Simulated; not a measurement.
in.yaml

```yaml
crystal:
  periodic: [false, false, false]
  atoms:
    - {symbol: W, position_ang: [0.000000, 0.000000, 0.000000]}
    - {symbol: F, position_ang: [0.000000, 0.000000, 1.786200]}
basis:
  gaussian: {orbitals: def2-TZVPP}
total_charge: 1
magnetization: {spin_polarized: true, initial_magnetization: 6}
hamiltonian: {xc: {name: PBE0}}
output: {orbitals: {seedname: orbitals}}
```

```sh
$ dft run in.yaml --threads 1 --pin off --events-out ev --progress --plain --max-ram 4096MiB --backend cpu
```

Log:

```
556 factors; their error is unknown
mean field evaluation 1: about -4520.9146 eV, gradient 3.3e1 eV
mean field evaluation 2: about -4521.6941 eV, gradient 3.0e1 eV
mean field evaluation 4: about -4524.2850 eV, gradient 1.2e0 eV
mean field evaluation 8: about -4524.3161 eV, gradient 1.4e-2 eV
mean field evaluation 16: about -4524.1290 eV, gradient 1.2e0 eV
mean field -4524.31606238 eV, -166.2655486009 hartree, gradient 4.3e-5 eV, S^2 12.003240; 1 other end points of the search recorded, 0 dependent functions left out
reference -4524.31609616 eV, -166.2655498424 hartree; 14, 8 occupied and 73, 79 virtual orbitals, 556 factors
Total energy: -4524.31609616 eV, -166.2655498424 hartree
```

Ran on 1 thread of AMD EPYC 7R13, shared host: 3.6 s wall, 0.28 GiB peak host memory.
